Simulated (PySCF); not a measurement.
**Calculated properties of `C[C@H](O)C#N` (lactonitrile)**

Compound: lactonitrile, C3H5NO.
Cartesian coordinates in Å at the GFN2-xTB level; atoms count from 1:
```
atom  x, y, z in Å
C1    -1.0422   -0.3189   -0.1713
C2     0.2457    0.2250    0.4603
O3     0.5130    1.5590    0.0893
C4     1.3560   -0.6515    0.1073
N5     2.2246   -1.3182   -0.2199
H6    -1.8726    0.3338    0.0861
H7    -1.2479   -1.3211    0.1951
H8    -0.9454   -0.3559   -1.2556
H9     0.1538    0.2423    1.5541
H10    0.6238    1.6101   -0.8679
```

Some functional groups and rings: nitrile and alcohol.

**GFN2-xTB geometry**

```yaml
Point_group_of_the_GFN2-xTB_geometry: C1
Rotational_constants_A_B_C_of_the_GFN2-xTB_geometry: 8.556, 4.138, 3.055 GHz
```

**PBE0/pcSseg-1 ground state and GIAO shieldings, non-relativistic (PySCF)**

```yaml
Dipole_moment: 3.29 D
HOMO_energy: -8.90 eV
LUMO_energy: 0.22 eV
HOMO–LUMO_gap: 9.12 eV
Lowest_Hirshfeld_atomic_charge: -0.22 e on N5
Highest_Hirshfeld_atomic_charge: +0.17 e on H10
13C_chemical_shifts_computed_TMS_as_zero_by_class: 124.8 (C4), 59.2 (C2), 27.0 (C1) ppm
1H_chemical_shifts_computed_TMS_as_zero_by_class: 4.40 (H9), 1.55 (H6/H7/H8), 0.71 (H10) ppm
Isotropic_shieldings_of_nuclei_other_than_C_and_H_by_class: -37 (N5), 269 (O3) ppm
Mayer_bond_orders_between_heavy_atoms: C1–C2 1.02, C2–O3 0.95, C2–C4 0.94, C4–N5 3.05
```

B3LYP/pcJ-1 indirect spin-spin coupling, non-relativistic, gas phase; spin–dipole term left out for some pairs (PySCF):

```yaml
Largest_of_the_computed_one-bond_spin–spin_couplings_means_over_like_bonds: 13C–1H +159.4 (C2–H9), 13C–1H +136.1 (C1–H6 and 2 like it), 17O–1H -72.0 (O3–H10), 13C–13C +69.3 (C2–C4), 13C–13C +36.0 (C1–C2), 17O–13C +22.0 (O3–C2), 15N–13C -20.1 (N5–C4) Hz
```

Monoisotopic mass (most abundant isotopes): 71.0371 u.

With B = h/(8π²I), that is 505.379 GHz u Å² over I, the principal moments of inertia are 59.1, 122.1 and 165.4 u Å² (most abundant isotopes). The rotational constants make it an asymmetric top with κ = (2B − A − C)/(A − C) = -0.61, nearer the prolate limit (−1). The dipole equals about 11.0 × 10⁻³⁰ C·m (1 D = 3.33564 × 10⁻³⁰ C·m). A dipole of 3.29 D is allowed in C1, and pure rotational transitions are dipole-allowed.

 NMR classes are plain means over equivalent atoms (diastereotopic ones count apart unless rotation or inversion swaps them), as if these changed places fast; in this geometry the members of some classes differ.

One conformer stands for the species.

Wall times with 10 atoms in the input: PBE0/pcSseg-1 NMR shielding, 5.9 s; B3LYP/pcJ-1 indirect spin-spin coupling, 12 s. They ran on one thread (processor not recorded). This isn't a like-for-like benchmark.
